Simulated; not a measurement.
# Nudged elastic band run: FH5SSi

The input (input.yaml):

```yaml
crystal:
  periodic: [false, false, false]
  atoms:
    - { symbol: Si, position_ang: [0.377922, 0.091809, -0.161629] }
    - { symbol: H, position_ang: [0.496961, 0.182242, 1.315649] }
    - { symbol: H, position_ang: [1.720003, -0.133085, -0.765684] }
    - { symbol: H, position_ang: [-0.247176, 1.30745, -0.738645] }
    - { symbol: F, position_ang: [-0.540358, -1.211145, -0.53953] }
    - { symbol: S, position_ang: [-3.055875, 0.1353, 1.210825] }
    - { symbol: H, position_ang: [-2.612206, -0.808112, 0.348741] }
    - { symbol: H, position_ang: [-2.574771, -0.543261, 2.277973] }
basis:
  gaussian: { orbitals: def2-SVP }
hamiltonian:
  xc: b3lyp
  dispersion: d4
neb:
  order_check: false
  images: 8
  f_tol: 0.05
  max_iterations: 60
  climbing: false
  final_atoms:
    - { symbol: Si, position_ang: [-0.49004843, -0.04117221, -0.69426279] }
    - { symbol: H, position_ang: [-0.19464823, 0.4616633, 3.25500554] }
    - { symbol: H, position_ang: [0.48179294, -0.8879122, 0.04023506] }
    - { symbol: H, position_ang: [-0.14477136, 1.40029941, -0.67806409] }
    - { symbol: F, position_ang: [-0.48697659, -0.55532364, -2.23834142] }
    - { symbol: S, position_ang: [-2.44201383, -0.18153693, 0.17627821] }
    - { symbol: H, position_ang: [-2.40051647, -1.52596976, 0.33334676] }
    - { symbol: H, position_ang: [-0.75831803, 0.35115003, 2.75350273] }
  initial_path:
    images:
      - { positions_ang: [[0.377922, 0.091809, -0.161629], [0.496961, 0.182242, 1.315649], [1.720003, -0.133085, -0.765684], [-0.247176, 1.30745, -0.738645], [-0.540358, -1.211145, -0.53953], [-3.055875, 0.1353, 1.210825], [-2.612206, -0.808112, 0.348741], [-2.574771, -0.543261, 2.277973]] }
      - { positions_ang: [[0.29585158, 0.06995414, -0.12189482], [0.37997924, 0.13975071, 1.4292321], [1.6478407, -0.10749118, -0.69330579], [-0.33854139, 1.2816781, -0.68151311], [-0.58478096, -1.23014245, -0.53739602], [-2.89714771, 0.10808109, 1.10700615], [-2.71792695, -0.8179285, 0.25671053], [-2.22077451, -0.42270392, 2.18886096]] }
      - { positions_ang: [[0.21378116, 0.04809929, -0.08216064], [0.26299747, 0.09725942, 1.5428152], [1.5756784, -0.08189735, -0.62092759], [-0.42990678, 1.25590621, -0.62438122], [-0.62920392, -1.24913989, -0.53526203], [-2.73842041, 0.08086217, 1.0031873], [-2.8236479, -0.82774501, 0.16468006], [-1.86677802, -0.30214684, 2.09974892]] }
      - { positions_ang: [[0.13171074, 0.02624443, -0.04242645], [0.14601571, 0.05476813, 1.6563983], [1.5035161, -0.05630353, -0.54854938], [-0.52127217, 1.23013431, -0.56724934], [-0.67362689, -1.26813734, -0.53312805], [-2.57969312, 0.05364326, 0.89936845], [-2.92936885, -0.83756151, 0.07264959], [-1.51278152, -0.18158975, 2.01063687]] }
      - { positions_ang: [[0.04964032, 0.00438958, -0.00269227], [0.02903395, 0.01227684, 1.76998139], [1.4313538, -0.0307097, -0.47617117], [-0.61263756, 1.20436241, -0.51011745], [-0.71804985, -1.28713478, -0.53099406], [-2.42096583, 0.02642434, 0.79554961], [-3.03508979, -0.84737802, -0.01938088], [-1.15878503, -0.06103267, 1.92152483]] }
      - { positions_ang: [[-0.04680084, -0.01038611, -0.0618738], [-0.04781152, 0.04332365, 1.98546545], [1.2937749, -0.11457939, -0.38662461], [-0.60125927, 1.21467901, -0.50338624], [-0.71211858, -1.21426574, -0.71975089], [-2.35275903, -0.00877976, 0.68059996], [-3.01156874, -0.92713999, -0.02109135], [-0.95695692, 0.03834633, 1.97436147]] }
      - { positions_ang: [[-0.15761274, -0.01808264, -0.21997105], [-0.0845207, 0.14790856, 2.30285047], [1.09077941, -0.30791259, -0.27990969], [-0.48713729, 1.26108411, -0.5470557], [-0.65583308, -1.04953022, -1.09939852], [-2.37507273, -0.05196905, 0.55451952], [-2.85880567, -1.07684743, 0.06751818], [-0.9072972, 0.11654726, 2.16914679]] }
      - { positions_ang: [[-0.26842464, -0.02577916, -0.3780683], [-0.12122988, 0.25249348, 2.6202355], [0.88778392, -0.50124579, -0.17319478], [-0.37301531, 1.30748921, -0.59072516], [-0.59954758, -0.88479469, -1.47904615], [-2.39738643, -0.09515834, 0.42843909], [-2.7060426, -1.22655487, 0.1561277], [-0.85763748, 0.19474818, 2.3639321]] }
      - { positions_ang: [[-0.37923654, -0.03347569, -0.53616555], [-0.15793906, 0.35707839, 2.93762052], [0.68478843, -0.694579, -0.06647986], [-0.25889333, 1.35389431, -0.63439463], [-0.54326209, -0.72005917, -1.85869379], [-2.41970013, -0.13834764, 0.30235865], [-2.55327953, -1.37626231, 0.24473723], [-0.80797775, 0.2729491, 2.55871742]] }
      - { positions_ang: [[-0.49004843, -0.04117221, -0.69426279], [-0.19464823, 0.4616633, 3.25500554], [0.48179294, -0.8879122, 0.04023506], [-0.14477136, 1.40029941, -0.67806409], [-0.48697659, -0.55532364, -2.23834142], [-2.44201383, -0.18153693, 0.17627821], [-2.40051647, -1.52596976, 0.33334676], [-0.75831803, 0.35115003, 2.75350273]] }
```

Run as:

```bash
$ dft run input.yaml --threads 1 --pin off --max-ram 2048MiB --backend cpu --events-out ev --progress --plain --runs-dir out
```

Output, in part (warnings, iteration lines, the closing report on the highest movable image, with atoms numbered from 0):

```
NEB end point (image 0): max|allowed force component| = 2.490e-2 eV/Å (the criterion of neb.relax_end_points is 1.000e-2)
NEB end point (image 9): max|allowed force component| = 2.143e-2 eV/Å (the criterion of neb.relax_end_points is 1.000e-2)
NEB iter   1: max|band force component| = 8.345e0 eV/Å  barrier→ = 4.1014 eV  barrier← = 4.3564 eV  Δτ_max = 0.2000 Å  (231 SCF iters)
NEB iter   2: max|band force component| = 4.712e0 eV/Å  barrier→ = 2.5932 eV  barrier← = 2.8481 eV  Δτ_max = 0.2000 Å  (214 SCF iters)
NEB iter   3: max|band force component| = 1.775e0 eV/Å  barrier→ = 2.3124 eV  barrier← = 2.5674 eV  Δτ_max = 0.2000 Å  (206 SCF iters)
NEB iter   4: max|band force component| = 1.844e0 eV/Å  barrier→ = 2.3456 eV  barrier← = 2.6006 eV  Δτ_max = 0.1003 Å  (206 SCF iters)
NEB iter   5: max|band force component| = 5.676e-1 eV/Å  barrier→ = 2.2003 eV  barrier← = 2.4553 eV  Δτ_max = 0.1995 Å  (193 SCF iters)
NEB iter   6: max|band force component| = 3.744e-1 eV/Å  barrier→ = 2.1600 eV  barrier← = 2.4150 eV  Δτ_max = 0.2000 Å  (202 SCF iters)
NEB iter   7: max|band force component| = 6.325e-1 eV/Å  barrier→ = 2.1289 eV  barrier← = 2.3838 eV  Δτ_max = 0.1000 Å  (203 SCF iters)
NEB iter   8: max|band force component| = 5.394e-1 eV/Å  barrier→ = 2.0460 eV  barrier← = 2.3009 eV  Δτ_max = 0.1001 Å  (199 SCF iters)
NEB iter   9: max|band force component| = 4.410e-1 eV/Å  barrier→ = 1.9461 eV  barrier← = 2.2011 eV  Δτ_max = 0.1004 Å  (196 SCF iters)
NEB iter  10: max|band force component| = 4.286e-1 eV/Å  barrier→ = 1.8205 eV  barrier← = 2.0755 eV  Δτ_max = 0.0503 Å  (193 SCF iters)
NEB iter  11: max|band force component| = 2.845e-1 eV/Å  barrier→ = 1.7407 eV  barrier← = 1.9957 eV  Δτ_max = 0.0501 Å  (184 SCF iters)
NEB iter  12: max|band force component| = 2.415e-1 eV/Å  barrier→ = 1.6197 eV  barrier← = 1.8746 eV  Δτ_max = 0.0500 Å  (181 SCF iters)
NEB iter  13: max|band force component| = 1.696e-1 eV/Å  barrier→ = 1.6834 eV  barrier← = 1.9383 eV  Δτ_max = 0.0508 Å  (185 SCF iters)
NEB iter  14: max|band force component| = 2.511e-1 eV/Å  barrier→ = 1.7788 eV  barrier← = 2.0337 eV  Δτ_max = 0.0250 Å  (184 SCF iters)
NEB iter  15: max|band force component| = 1.904e-1 eV/Å  barrier→ = 1.7713 eV  barrier← = 2.0263 eV  Δτ_max = 0.0250 Å  (185 SCF iters)
NEB iter  16: max|band force component| = 5.770e-2 eV/Å  barrier→ = 1.7430 eV  barrier← = 1.9980 eV  Δτ_max = 0.0426 Å  (188 SCF iters)
NEB iter  17: max|band force component| = 7.896e-2 eV/Å  barrier→ = 1.7146 eV  barrier← = 1.9695 eV  Δτ_max = 0.0136 Å  (184 SCF iters)
NEB iter  18: max|band force component| = 4.469e-2 eV/Å  barrier→ = 1.7091 eV  barrier← = 1.9641 eV  Δτ_max = 0.0000 Å  (364 SCF iters)
Total energy: -21504.08416805 eV, -790.2605171840 hartree
Atom 0 at    -0.291159    -0.010658    -0.150826 Å, force    -0.776049    -0.122211    -0.286070 eV/Å
Atom 1 at    -0.170452     0.153082     1.722584 Å, force    -0.095651     0.241735     0.695502 eV/Å
Atom 2 at     1.106957    -0.539275     0.124232 Å, force    -0.660366    -0.021297     0.386829 eV/Å
Atom 3 at    -0.172641     1.446618    -0.401486 Å, force    -0.071529    -0.013973    -0.012501 eV/Å
Atom 4 at    -0.627366    -0.969294    -1.417976 Å, force     0.125141    -0.034139    -0.591432 eV/Å
Atom 5 at    -2.569012     0.041306     0.564737 Å, force     0.219203    -0.151585    -0.551273 eV/Å
Atom 6 at    -2.690240    -1.279422     0.840781 Å, force     0.027652    -0.023080    -0.062501 eV/Å
Atom 7 at    -1.021588     0.178842     1.665653 Å, force     1.231600     0.124551     0.421445 eV/Å
Dipole moment:     0.231825    -0.013524     0.329777 e Å
```

The run converged. Neighbouring images differ by up to 1.2 eV, so the band resolves the path poorly. No image climbed, so the highest image needn't sit at the top of the path. The orbitals stay closed-shell, which can raise the energy where a bond breaks towards radicals; this wasn't checked here.

Final band (atoms are numbered from 1 in the order of the input):

```json
{"image": "0", "path coordinate (Å)": "0.00", "energy (eV)": "0.00", "Si1–H2 (Å)": "1.48", "S6–H8 (Å)": "1.35", "Si1–S6 (Å)": "3.70"}
{"image": "1", "path coordinate (Å)": "0.67", "energy (eV)": "0.02", "Si1–H2 (Å)": "1.49", "S6–H8 (Å)": "1.35", "Si1–S6 (Å)": "3.67"}
{"image": "2", "path coordinate (Å)": "1.34", "energy (eV)": "0.08", "Si1–H2 (Å)": "1.49", "S6–H8 (Å)": "1.35", "Si1–S6 (Å)": "3.59"}
{"image": "3", "path coordinate (Å)": "2.01", "energy (eV)": "0.37", "Si1–H2 (Å)": "1.50", "S6–H8 (Å)": "1.36", "Si1–S6 (Å)": "3.22"}
{"image": "4", "path coordinate (Å)": "2.68", "energy (eV)": "1.44", "Si1–H2 (Å)": "1.58", "S6–H8 (Å)": "1.43", "Si1–S6 (Å)": "2.72"}
{"image": "5", "path coordinate (Å)": "3.36", "energy (eV)": "1.71", "Si1–H2 (Å)": "1.88", "S6–H8 (Å)": "1.90", "Si1–S6 (Å)": "2.39"}
{"image": "6", "path coordinate (Å)": "4.03", "energy (eV)": "0.50", "Si1–H2 (Å)": "2.35", "S6–H8 (Å)": "2.26", "Si1–S6 (Å)": "2.20"}
{"image": "7", "path coordinate (Å)": "4.70", "energy (eV)": "-0.09", "Si1–H2 (Å)": "2.85", "S6–H8 (Å)": "2.61", "Si1–S6 (Å)": "2.15"}
{"image": "8", "path coordinate (Å)": "5.37", "energy (eV)": "-0.24", "Si1–H2 (Å)": "3.40", "S6–H8 (Å)": "3.00", "Si1–S6 (Å)": "2.14"}
{"image": "9", "path coordinate (Å)": "6.04", "energy (eV)": "-0.25", "Si1–H2 (Å)": "3.99", "S6–H8 (Å)": "3.12", "Si1–S6 (Å)": "2.14"}
```

The run took 5.7 min on 1 thread of Arm Neoverse V1, with other jobs on the host, peak memory 0.17 GiB.
